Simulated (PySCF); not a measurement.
**triplet SiF2 at 6 levels**

We compute a comparison of 6 runs (U-r2SCAN/def2-TZVP, U-wB97X/def2-TZVP, UB2PLYP/def2-TZVP, UBHLYP/def2-TZVP, UBLYP/def2-TZVP, UCCSD(T)/def2-TZVP) of triplet SiF2. The job is set up through a Python script.

Program for the calculation: PySCF 2.14.0.

### Step 1. The system as given

The species is SiF2 (3 atoms), meant as a triplet with charge 0. As SMILES of the parent species, `F[Si]F`. Geometry: relaxed at PBE0-D4/def2-TZVP. That shape belongs to the parent species and isn't relaxed for this state.

Bond lengths: F1–Si2 1.602 Å, Si2–F3 1.602 Å. Angles: F1–Si2–F3 100.6°.

### Step 2. The energy at U-r2SCAN/def2-TZVP (run 1)

File job.py:

```python
from pyscf import gto, dft

system = gto.Mole()
system.atom = '''
F      0.314261     2.356111     0.433503
Si    -1.124198    -0.087683    -0.623799
F      0.809937    -2.268427     0.190295
'''
system.verbose = 3
system.spin = 2
system.unit = 'bohr'
system.max_memory = 1860
system.charge = 0
system.basis = 'def2-tzvp'
system.build()

calc0 = dft.UKS(system, xc='r2scan')
calc0.conv_tol = 1e-10
calc0.grids.level = 5
calc0.kernel()
if not calc0.converged:
    calc0 = calc0.newton().run(calc0.mo_coeff, calc0.mo_occ)

energy = calc0.e_tot
print(f'total energy: {energy:.8f} hartree')
```

Started as:

```sh
OMP_NUM_THREADS=1 python job.py
```

Output:

```text
WARN: HOMO -0.100786405592693 >= LUMO -0.272693518152856

WARN: HOMO -0.160871496516371 >= LUMO -0.213556387382192

WARN: HOMO -0.161053604726654 >= LUMO -0.215952336563603

WARN: HOMO -0.161380700834989 >= LUMO -0.203749046399061

WARN: HOMO -0.161132730083239 >= LUMO -0.201491385013853

WARN: HOMO -0.160742819228481 >= LUMO -0.200611425822515

WARN: HOMO -0.16084891211181 >= LUMO -0.200682778527664

WARN: HOMO -0.160831021537895 >= LUMO -0.200663878791779

WARN: HOMO -0.16083055202472 >= LUMO -0.200665194103784

WARN: HOMO -0.160831193636056 >= LUMO -0.200666430991426

WARN: HOMO -0.160831547075801 >= LUMO -0.200667768130408

WARN: HOMO -0.160831319082909 >= LUMO -0.200667546520194

converged SCF energy = -489.158005046228  <S^2> = 2.0023879  2S+1 = 3.0015915
total energy: -489.15800505 hartree
```

Wall time 44 s (1 thread of Arm Neoverse V1, shared host); peak memory 0.58 GiB.

### Step 3. A single-point energy at U-wB97X/def2-TZVP (run 2)

File job.py:

```python
from pyscf import gto, dft

system = gto.Mole()
system.atom = '''
F    0.166300   1.246800   0.229400
Si  -0.594900  -0.046400  -0.330100
F    0.428600  -1.200400   0.100700
'''
system.charge = 0
system.max_memory = 1860
system.verbose = 4
system.basis = 'def2-tzvp'
system.spin = 2
system.build()

ks = dft.UKS(system)
ks.xc = 'wb97x'
ks.grids.level = 5
ks.conv_tol = 1e-10
ks.kernel()
if not ks.converged:
    ks = ks.newton().run(ks.mo_coeff, ks.mo_occ)

e_final = ks.e_tot
print('E(%s) = %.9f' % ('WB97X', e_final))
```

Started as:

```sh
OMP_NUM_THREADS=1 python job.py
```

Output:

```text
PySCF version 2.14.0

[INPUT] num. atoms = 3
[INPUT] num. electrons = 32
[INPUT] charge = 0
[INPUT] spin (= nelec alpha-beta = 2S) = 2
[INPUT] symmetry False subgroup None
[INPUT] Mole.unit = angstrom
[INPUT] Symbol           X                Y                Z      unit          X                Y                Z       unit  Magmom
[INPUT]  1 F      0.166300000000   1.246800000000   0.229400000000 AA    0.314261454515   2.356110532108   0.433503172975 Bohr   0.0
[INPUT]  2 Si    -0.594900000000  -0.046400000000  -0.330100000000 AA   -1.124198071504  -0.087683292180  -0.623798593719 Bohr   0.0
[INPUT]  3 F      0.428600000000  -1.200400000000   0.100700000000 AA    0.809936616989  -2.268427239928   0.190295420744 Bohr   0.0

[... 40 lines left out ...]
WARN: HOMO -0.0541645530412254 >= LUMO -0.30974266137963
[... 50 lines left out ...]
converged SCF energy = -489.199975566331  <S^2> = 2.0015315  2S+1 = 3.0010208
E(WB97X) = -489.199975566
```

Wall time 29 s (1 thread of Arm Neoverse V1, shared host); peak memory 0.53 GiB.

Runs 3 to 5 aren't shown in full; the table further down has their settings and results.

### Step 4. A single-point energy at UCCSD(T)/def2-TZVP (run 6)

File run.py:

```python
from pyscf import gto, scf, cc

system = gto.Mole()
system.atom = '''
F      0.314261     2.356111     0.433503
Si    -1.124198    -0.087683    -0.623799
F      0.809937    -2.268427     0.190295
'''
system.unit = 'bohr'
system.max_memory = 1860
system.verbose = 3
system.basis = 'def2-tzvp'
system.spin = 2
system.build()

mf = scf.UHF(system)
mf.conv_tol = 1e-10
mf.kernel()
if not mf.converged:
    mf = mf.newton().run(mf.mo_coeff, mf.mo_occ)

mycc = cc.CCSD(mf, frozen=7)
mycc.kernel()
e_t = mycc.ccsd_t()
e_tot = mycc.e_tot + e_t
print('E = %.10f Eh' % e_tot)
```

Started as:

```sh
OMP_NUM_THREADS=1 python run.py
```

Output:

```text
WARN: HOMO -0.0142972408122972 >= LUMO -0.297621095222922

converged SCF energy = -487.926229975775  <S^2> = 2.0024759  2S+1 = 3.0016501
E(UCCSD) = -488.4964094729959  E_corr = -0.5701794972209404
UCCSD(T) correction = -0.0169229428141422
E = -488.5133324158 Eh
```

Wall time 3.1 min (1 thread of Arm Neoverse V1, shared host); peak memory 3.2 GiB.

### Step 5. Overview of the runs

| run | level | frozen core orbitals | integration grid | energy (Eh) | dipole moment (D) of the reference | HOMO energy (eV) | ⟨S²⟩ | wall time |
| --- | --- | --- | --- | --- | --- | --- | --- | --- |
| 1 | U-r2SCAN/def2-TZVP | – | 5 | -489.158005 | 1.78 | -4.38 | 2.002 | 44 s |
| 2 | U-wB97X/def2-TZVP | – | 5 | -489.199976 | 1.84 | -7.37 | 2.002 | 29 s |
| 3 | UB2PLYP/def2-TZVP | 7 | 5 | -489.036930 | 2.11 | -6.32 | 2.002 | 20 s |
| 4 | UBHLYP/def2-TZVP | – | 5 | -489.188461 | 2.11 | -6.25 | 2.002 | 20 s |
| 5 | UBLYP/def2-TZVP | – | 5 | -489.249242 | 1.67 | -3.80 | 2.001 | 18 s |
| 6 | UCCSD(T)/def2-TZVP | 7 | – | -488.513332 | 2.30 | -8.47 | 2.002 | 3.1 min |

### Step 6. Results

| quantity | value |
| --- | --- |
| run 6: total energy | -488.51333 Eh |
| run 6: dipole moment (Hartree–Fock density) | 2.30 D |
| run 6: HOMO energy (Hartree–Fock orbitals) (highest over α and β) | -8.47 eV |
| run 6: LUMO energy (Hartree–Fock orbitals) (lowest over α and β) | -0.80 eV |
| run 6: correlation energy (7 core orbitals frozen) | -587.1 mEh |
| run 6: (T) correction | -16.92 mEh |
| run 6: ⟨S²⟩ of the reference determinant | 2.002 |
| run 6: T1 diagnostic | 0.016 |

In words: Over runs 1, 2, 3, 4, 5 the dipole moment (its size) runs from 1.67 D (UBLYP/def2-TZVP) to 2.11 D (UBHLYP/def2-TZVP). Totals of different functionals can't be ranked against each other. All runs together took 5.3 min, the longest 3.1 min.
